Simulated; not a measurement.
Born–Oppenheimer molecular dynamics of C2H5O (8 atoms, charge -1, multiplicity 1). It starts at the highest image of a converged band, a first-order saddle point between two minima.

The calculation used UKS r2SCANh-D4/6-31G.

```yaml
ensemble: NVE (velocity Verlet)
time_step: 0.5 fs
steps_asked: 200
starting_velocities_drawn_for: 300 K
seed: 12670
```

First frame:

```xyz
8
Properties=species:S:1:pos:R:3
C -0.348 0.879 -0.125
C -0.134 -0.596 -0.279
O 0.753 -1.323 0.809
H -0.460 0.236 -1.287
H 0.519 1.496 -0.409
H -0.869 1.341 0.754
H -1.081 -1.137 -0.141
H 1.621 -0.897 0.678
```

**Question.** What does the run give?

**Answer.** All steps were run.

```json
{"steps done": "200", "time covered": "100 fs", "mean temperature over the second half": "1257 K", "spread of the potential energy over the second half": "20.7 meV per atom", "mean potential energy of the second half above the start": "-92.8 meV per atom"}
```

The conserved energy stayed within 0.48 meV per atom of its start (net change 0.026 meV per atom), so the integration is sound. The system heated up, since it started high on the potential surface and ran downhill. A run of 0.1 ps of so small a system gives no equilibrium averages. The orbitals stay closed-shell, which can raise the energy where a bond breaks towards radicals; this wasn't checked here. Limits of this set-up: no polarisation functions, an anion without diffuse functions, the dipole of an ion depends on the origin.

**Question.** What happens to the structure?

**Answer.** The step under study would form C2–H4 and break C1–H4. These pairs go: C2–H4 1.35 → 2.26 Å, C1–H4 1.33 → 1.03 Å. In the last frame they stand as before the step (other bonds may differ from the relaxed reactants and products). It ends as one piece, C2H5O (total charge -1). Pairs count as bonded within 1.25 times the sum of covalent radii (0.12 Å more for H–H). Another seed would give other details.

**Question.** How do temperature and energy run in time?

**Answer.** 
```
time (fs)  T (K)  potential energy less start (eV)  conserved less start (meV/atom)
      0.0    300                             0.000                             0.00
      3.0    120                             0.142                             0.33
      6.0    147                             0.121                             0.21
      9.0    157                             0.113                             0.23
     12.0    382                            -0.062                             0.21
     15.0    923                            -0.481                             0.24
     18.0   1743                            -1.120                            -0.16
     21.0   1469                            -0.906                             0.08
     24.0    944                            -0.497                             0.29
     27.0   1391                            -0.848                            -0.24
     30.0   1427                            -0.872                             0.26
     33.0   1508                            -0.937                            -0.01
     36.0   1234                            -0.722                             0.28
     39.0   1708                            -1.094                            -0.34
     42.0   1683                            -1.074                            -0.19
     45.0   1333                            -0.800                             0.14
     48.0    969                            -0.517                             0.21
     51.0   1125                            -0.641                            -0.14
     54.0   1119                            -0.633                             0.29
     57.0   1533                            -0.956                            -0.03
     60.0   1298                            -0.774                             0.00
     63.0   1063                            -0.593                            -0.14
     66.0   1165                            -0.673                            -0.19
     69.0   1108                            -0.626                             0.16
     72.0   1331                            -0.799                             0.05
     75.0   1234                            -0.724                             0.03
     78.0   1343                            -0.811                            -0.21
     81.0   1401                            -0.852                             0.17
     84.0   1627                            -1.029                             0.01
     87.0   1276                            -0.757                            -0.06
     90.0    834                            -0.413                             0.07
     93.0   1093                            -0.615                             0.04
     96.0   1506                            -0.936                            -0.10
     99.0   1332                            -0.800                             0.15
```

The run took 10 min on 1 thread of Arm Neoverse V1, on a shared host, peak memory 0.14 GiB.
